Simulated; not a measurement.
# A barrier at the coupled-cluster level

Start structure (C3H7Cl, closed shell), relaxed at PBE0-D4/def2-TZVP:

```xyz
11
angstrom
Cl -1.5911 0.0197 1.4498
C -0.0426 -0.1515 0.5406
C -0.2428 -1.1143 -0.6060
H 0.6513 -0.5727 1.2699
C 0.4290 1.2140 0.0996
H 0.5538 1.8838 0.9510
H 1.3910 1.1212 -0.4129
H -0.2872 1.6632 -0.5917
H -0.9751 -0.7212 -1.3145
H 0.7048 -1.2572 -1.1336
H -0.5913 -2.0847 -0.2518
```

The step: C₃H₇Cl (CC(C)Cl) → C₃H₆ (C=CC) + HCl; bonds formed: Cl1–H8; bonds broken: Cl1–C2, C5–H8. Program: an electronic-structure code. Basis: def2-TZVPP and def2-QZVPP. Cores are frozen in the correlated methods. Extrapolation: Hartree–Fock as exp(−7.88 √X), correlation as X^−2.97. Energies below are by CCSD(T) at an estimated basis limit (MP2 extrapolated from triple and quadruple zeta, plus CCSD(T) − MP2 in triple zeta).

Q: What are the electronic barrier and the energy of the step, from the start structure to the end structure? (To be estimated.)

A: Computed: Barrier 57.19 kcal/mol; step energy 18.29 kcal/mol (uphill); reverse barrier, their difference, 38.91 kcal/mol. Barrier and step energy count from the start structure, the reverse barrier from the end structure.

The saddle point: One imaginary mode of 1301i cm⁻¹.
| pair | start (Å) | saddle (Å) | end (Å) |
| --- | --- | --- | --- |
| Cl1–H8 | 2.93 | 1.82 | 1.30 |
| Cl1–C2 | 1.80 | 2.62 | 3.55 |
| C5–H8 | 1.09 | 1.25 | 2.28 |

Zero-point energy (harmonic, PBE0-D4): ZPE is 59.45 kcal/mol at the start and 54.67 kcal/mol at the saddle, so the barrier goes from 57.19 to 52.42 kcal/mol.

First-order rate constant out of the start structure at 298 K by transition-state theory, with harmonic vibrational free energies alone and no tunnelling: ΔA‡ = 52.10 kcal/mol, so k = (kB T/h) exp(−ΔA‡/kB T) ≈ 10^-25 s⁻¹ (an order of magnitude at best: rotation, the number of equivalent paths and anharmonicity are left out).

No T1 diagnostic of these runs exceeds 0.023.

For scale, one of the runs: CCSD(T)/def2-TZVPP, 233 basis functions, launched by `dft run in.yaml --threads 4 --pin off --events-out ev --progress --plain --max-ram 9574MiB`. Time: 78 s of wall clock on 4 CPU threads of an Arm Neoverse V2; the host was shared. Peak host memory: 4.2 GiB.
